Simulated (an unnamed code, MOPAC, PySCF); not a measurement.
Pair of molecules: CH4 (SMILES C) (first 5 atoms) with C2H6 (SMILES CC); geometry from B3LYP-D3(BJ)/def2-TZVP, rigid monomers moved along the line of their centres of mass till C1···H9 is 4.20 Å.
(charge 0, multiplicity 1):
```json
[
 {"atom": "C", "x (Å)": "-0.0275", "y (Å)": "0.0229", "z (Å)": "0.1292"},
 {"atom": "H", "x (Å)": "-0.9849", "y (Å)": "-0.4955", "z (Å)": "0.0926"},
 {"atom": "H", "x (Å)": "0.2673", "y (Å)": "0.3115", "z (Å)": "-0.8789"},
 {"atom": "H", "x (Å)": "-0.1193", "y (Å)": "0.9120", "z (Å)": "0.7509"},
 {"atom": "H", "x (Å)": "0.7267", "y (Å)": "-0.6383", "z (Å)": "0.5538"},
 {"atom": "C", "x (Å)": "-0.3817", "y (Å)": "-0.6675", "z (Å)": "5.1532"},
 {"atom": "C", "x (Å)": "0.4449", "y (Å)": "0.6149", "z (Å)": "5.1272"},
 {"atom": "H", "x (Å)": "0.2153", "y (Å)": "-1.5173", "z (Å)": "5.4908"},
 {"atom": "H", "x (Å)": "-0.7687", "y (Å)": "-0.9092", "z (Å)": "4.1619"},
 {"atom": "H", "x (Å)": "-1.2352", "y (Å)": "-0.5757", "z (Å)": "5.8281"},
 {"atom": "H", "x (Å)": "0.8308", "y (Å)": "0.8591", "z (Å)": "6.1190"},
 {"atom": "H", "x (Å)": "-0.1513", "y (Å)": "1.4643", "z (Å)": "4.7874"},
 {"atom": "H", "x (Å)": "1.2992", "y (Å)": "0.5230", "z (Å)": "4.4538"}
]
```

Monomers are frozen at their geometry in the pair; levels with a basis set take the counterpoise correction. Rows marked so take none.

Cores are frozen in the correlated methods. Rows in 3-21G, 6-31G* carry no dispersion term and start afresh at each structure (6-31G* with six Cartesian d functions). MP2/6-31G* freezes PySCF's default core. The state that AM1, PM3, PM6 reach isn't checked.

Run with the unnamed code; MOPAC for AM1, PM3, PM6 (differences of heats of formation); PySCF for 3-21G rows, 6-31G* rows, the dispersion terms.

Other levels give for the interaction energy: PBE/def2-TZVPPD -0.11; B3LYP/def2-TZVPPD 0.08; B3LYP-D3(BJ)/def2-TZVPPD -0.20; wB97M-V/def2-TZVPPD -0.24; CCSD(T)/aug-cc-pVDZ -0.23 kcal/mol.

Common cheap choices:

| level | interaction energy (kcal/mol) |
|---|---|
| AM1 | 0.02 |
| PM3 | -0.05 |
| PM6 | -0.02 |
| HF/6-31G* | 0.00 |
| B3LYP/3-21G (no counterpoise) | 0.00 |
| B3LYP/6-31G* | 0.07 |
| MP2/6-31G* | -0.11 |
| MP2/6-31G* (no counterpoise) | -0.16 |
